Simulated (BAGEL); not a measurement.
# F2OS (thionyl fluoride), step by step

Aim: a single-point energy (HF/def2-SVP), then the energy (CASSCF(2,2)/def2-SVP) of F2OS (thionyl fluoride). 

Program for the calculation: BAGEL 1.2.2.

## 1. The structure to begin with

The species is F2OS (4 atoms), typed as a singlet with charge 0. As SMILES, `O=S(F)F`. The start is not the relaxed shape. At this shape the atoms don't form one bonded unit as the SMILES string has it.

Bond lengths: S2–F3 1.588 Å, S2–F4 1.588 Å. Angles: F3–S2–F4 93.0°.

## 2. The energy at HF/def2-SVP (density fitting with svp-jkfit) (run 1)

Contents of hf.json:

```json
{ "bagel": [

{
  "title": "molecule",
  "basis": "svp",
  "df_basis": "svp-jkfit",
  "angstrom": true,
  "geometry": [
    { "atom": "O", "xyz": [    2.666283,    0.855063,   -2.253133 ] },
    { "atom": "S", "xyz": [   -0.151300,   -0.426200,   -0.245700 ] },
    { "atom": "F", "xyz": [   -1.124400,    0.804200,    0.000400 ] },
    { "atom": "F", "xyz": [    0.343300,   -0.444600,    1.263100 ] }
  ]
},
{ "title": "hf" },
{ "title": "print", "file": "orbitals.molden", "orbitals": true }

]}
```

Started as:

```bash
$ BAGEL_NUM_THREADS=1 BAGEL hf.json > hf.out
```

Standard output:

```text
* using 1 threads per process

  ===============================================================
  ===============================================================

  *** Geometry ***

  { "atom" : "O", "xyz" : [      5.038545,      1.615835,     -4.257804 ] },
  { "atom" : "S", "xyz" : [     -0.285916,     -0.805401,     -0.464306 ] },
  { "atom" : "F", "xyz" : [     -2.124808,      1.519718,      0.000756 ] },
  { "atom" : "F", "xyz" : [      0.648743,     -0.840172,      2.386913 ] },

  Number of auxiliary basis functions:      359

  Since a DF basis is specified, we compute 2- and 3-index integrals:
    o Being stored without compression. Storage requirement is 0.010 GB

  Number of basis functions:       60
  Number of electrons      :       42

    * METHOD: MOLECULE                             0.10

  *** RHF ***

  === Nuclear Repulsion ===
   150.2213533585

      * DIIS with orbital gradients will be used.

  === RHF iteration (svp) ===
      0       -668.90757471          0.04135881           0.03
      1       -661.65006971          0.05924776           0.03
      2       -668.97817864          0.03483076           0.03
      3       -669.22838601          0.02741827           0.03
      4       -662.66837781          0.04782287           0.03
      5       -670.47033440          0.01589001           0.03
      6       -670.58576511          0.00823783           0.04
      7       -670.62159887          0.00299347           0.04
      8       -670.62631905          0.00112003           0.03
      9       -670.62707134          0.00020860           0.03
     10       -670.62709998          0.00002699           0.03
     11       -670.62710079          0.00001422           0.03
     12       -670.62710100          0.00001242           0.03
     13       -670.62710119          0.00001213           0.03
     14       -670.62710142          0.00001210           0.03
     15       -670.62710214          0.00001205           0.03
     16       -670.62710643          0.00001178           0.03
     17       -670.62712389          0.00001187           0.03
     18       -670.62712415          0.00001158           0.03
     19       -670.62715588          0.00004043           0.03
     20       -670.62715633          0.00004673           0.03
     21       -670.62717121          0.00007602           0.03
     22       -670.62717191          0.00004236           0.04
     23       -670.62717651          0.00007919           0.04
     24       -670.62717867          0.00001228           0.03
     25       -670.62718114          0.00002421           0.03
     26       -670.62718163          0.00000135           0.03
     27       -670.62718168          0.00000109           0.04
     28       -670.62718168          0.00000008           0.04
     29       -670.62718168          0.00000019           0.04
     30       -670.62718168          0.00000001           0.04
     31       -670.62718168          0.00000001           0.04
    * SCF iteration converged.

    * Permanent dipole moment:
           (   -0.139872,     0.459128,     0.616736) a.u.

    * METHOD: HF                                   1.15

    * METHOD: PRINT                                0.01

  ===============================================================
```

It took 1.6 s on 1 thread of Intel Xeon Platinum 8488C (Sapphire Rapids), shared host; peak memory 0.23 GiB.

## 3. A single-point energy at CASSCF(2,2)/def2-SVP (density fitting with svp-jkfit, 2 states averaged) (run 2)

Contents of job.json:

```json
{ "bagel": [

{
  "title": "molecule",
  "basis": "svp",
  "df_basis": "svp-jkfit",
  "angstrom": true,
  "geometry": [
    { "atom": "O", "xyz": [       2.666283,       0.855063,      -2.253133 ] },
    { "atom": "S", "xyz": [      -0.151300,      -0.426200,      -0.245700 ] },
    { "atom": "F", "xyz": [      -1.124400,       0.804200,       0.000400 ] },
    { "atom": "F", "xyz": [       0.343300,      -0.444600,       1.263100 ] }
  ]
},

{ "title": "hf" },

{ "title": "casscf", "nstate": 2, "nact": 2, "nclosed": 20, "active": [21, 22], "maxiter": 200, "natocc": true },

{ "title": "print", "file": "orbitals.molden", "orbitals": true }

]}
```

Started as:

```bash
$ BAGEL_NUM_THREADS=1 BAGEL job.json > job.out
```

Standard output:

```text
* using 1 threads per process

  ===============================================================
  ===============================================================

  *** Geometry ***

  { "atom" : "O", "xyz" : [      5.038545,      1.615835,     -4.257804 ] },
  { "atom" : "S", "xyz" : [     -0.285916,     -0.805401,     -0.464306 ] },
  { "atom" : "F", "xyz" : [     -2.124808,      1.519718,      0.000756 ] },
  { "atom" : "F", "xyz" : [      0.648743,     -0.840172,      2.386913 ] },

  Number of auxiliary basis functions:      359

  Since a DF basis is specified, we compute 2- and 3-index integrals:
    o Being stored without compression. Storage requirement is 0.010 GB

  Number of basis functions:       60
  Number of electrons      :       42

    * METHOD: MOLECULE                             0.16

  *** RHF ***

  === Nuclear Repulsion ===
   150.2213533585

      * DIIS with orbital gradients will be used.

  === RHF iteration (svp) ===
      0       -668.90757471          0.04135881           0.05
      1       -661.65006971          0.05924776           0.04
      2       -668.97817864          0.03483076           0.04
      3       -669.22838601          0.02741827           0.04
      4       -662.66837781          0.04782287           0.04
      5       -670.47033440          0.01589001           0.04
      6       -670.58576511          0.00823783           0.04
      7       -670.62159887          0.00299347           0.04
      8       -670.62631905          0.00112003           0.04
      9       -670.62707134          0.00020860           0.04
     10       -670.62709998          0.00002699           0.04
     11       -670.62710079          0.00001422           0.04
     12       -670.62710100          0.00001242           0.04
     13       -670.62710119          0.00001213           0.03
     14       -670.62710142          0.00001210           0.03
     15       -670.62710214          0.00001205           0.03
     16       -670.62710643          0.00001178           0.03
     17       -670.62712389          0.00001187           0.04
     18       -670.62712415          0.00001158           0.05
     19       -670.62715588          0.00004043           0.05
     20       -670.62715633          0.00004673           0.05
     21       -670.62717121          0.00007602           0.05
     22       -670.62717191          0.00004236           0.05
     23       -670.62717651          0.00007919           0.05
     24       -670.62717867          0.00001228           0.05
     25       -670.62718114          0.00002421           0.05
     26       -670.62718163          0.00000135           0.05
     27       -670.62718168          0.00000109           0.05
     28       -670.62718168          0.00000008           0.04
     29       -670.62718168          0.00000019           0.03
     30       -670.62718168          0.00000001           0.03
     31       -670.62718168          0.00000001           0.03
    * SCF iteration converged.

    * Permanent dipole moment:
           (   -0.139872,     0.459128,     0.616736) a.u.

    * METHOD: HF                                   1.43

  ---------------------------
      CASSCF calculation
  ---------------------------

    ==== Active orbitals : =====
         Orbital 21
         Orbital 22
    ============================

    * nstate   :      2
    * nclosed  :     20
    * nact     :      2
    * nvirt    :     38
  === CASSCF iteration (svp) ===

    * Using the second-order algorithm

      0  0      -670.62718400     1.97e-02      0.01
      0  1      -670.36954892     0.00e+00      0.01

      1  0      -670.60482255     3.36e-04      0.18
      1  1      -670.43511679     0.00e+00      0.18

      2  0      -670.60601920     5.78e-03      0.18
      2  1      -670.43073684     0.00e+00      0.18

      3  0      -670.60253171     1.57e-04      0.21
      3  1      -670.43975584     0.00e+00      0.21

      4  0      -670.60271325     1.06e-05      0.18
      4  1      -670.43958301     0.00e+00      0.18

      5  0      -670.60269644     5.84e-06      0.25
      5  1      -670.43960075     0.00e+00      0.25

      6  0      -670.60268676     3.32e-06      0.18
      6  1      -670.43961074     0.00e+00      0.18

      7  0      -670.60268141     1.89e-06      0.18
      7  1      -670.43961618     0.00e+00      0.18

      8  0      -670.60267843     1.08e-06      0.17
      8  1      -670.43961920     0.00e+00      0.17

      9  0      -670.60267674     6.16e-07      0.23
      9  1      -670.43962090     0.00e+00      0.23

     10  0      -670.60267578     3.52e-07      0.22
     10  1      -670.43962186     0.00e+00      0.22

     11  0      -670.60267524     2.01e-07      0.23
     11  1      -670.43962240     0.00e+00      0.23

     12  0      -670.60267493     1.15e-07      0.17
     12  1      -670.43962271     0.00e+00      0.17

     13  0      -670.60267475     6.55e-08      0.21
     13  1      -670.43962289     0.00e+00      0.21

     14  0      -670.60267465     3.74e-08      0.16
     14  1      -670.43962299     0.00e+00      0.16

     15  0      -670.60267459     2.14e-08      0.18
     15  1      -670.43962305     0.00e+00      0.18

     16  0      -670.60267456     1.22e-08      0.21
     16  1      -670.43962308     0.00e+00      0.21

     17  0      -670.60267454     6.98e-09      0.22
     17  1      -670.43962310     0.00e+00      0.22

    * Second-order optimization converged. *

     guess   0:   closed 1.                   open ..
     guess   1:   closed ..                   open 11

  === FCI iteration ===

      0  0      -670.60267453     6.63e-05      0.00
      0  1      -670.43962310     9.45e-07      0.00

      1  0 *    -670.60267454     2.22e-16      0.00
      1  1 *    -670.43962310     8.04e-17      0.00

     * ci vector, state   0, <S^2> = 0.0000
       2.     0.9998649110

     * ci vector, state   1, <S^2> = 0.0000
       ab    -0.7070112630
       ba    -0.7070112630

    * METHOD: CASSCF                               3.47

    * METHOD: PRINT                                0.01

  ===============================================================
```

Run time: 5.4 s. Hardware: 1 thread of Intel Xeon Platinum 8488C (Sapphire Rapids), shared host; peak memory 0.23 GiB.

## 4. What came out

| quantity | value |
| --- | --- |
| run 1, HF/def2-SVP: total energy | -670.62718 Eh |
| run 1, HF/def2-SVP: dipole moment | 1.99 D |
| run 1, HF/def2-SVP: HOMO energy | -11.02 eV |
| run 1, HF/def2-SVP: LUMO energy | 0.05 eV |
| run 1, HF/def2-SVP: HOMO–LUMO gap | 11.07 eV |
| run 2, CASSCF(2,2)/def2-SVP: energy of the lowest of 2 roots | -670.60267 Eh |
| run 2, CASSCF(2,2)/def2-SVP: lowest excitation energy within this active space | 4.44 eV |

In words: One bond (run 1, HF/def2-SVP) is far stretched, which a spin-restricted single reference describes badly; a broken-symmetry solution may lie lower.
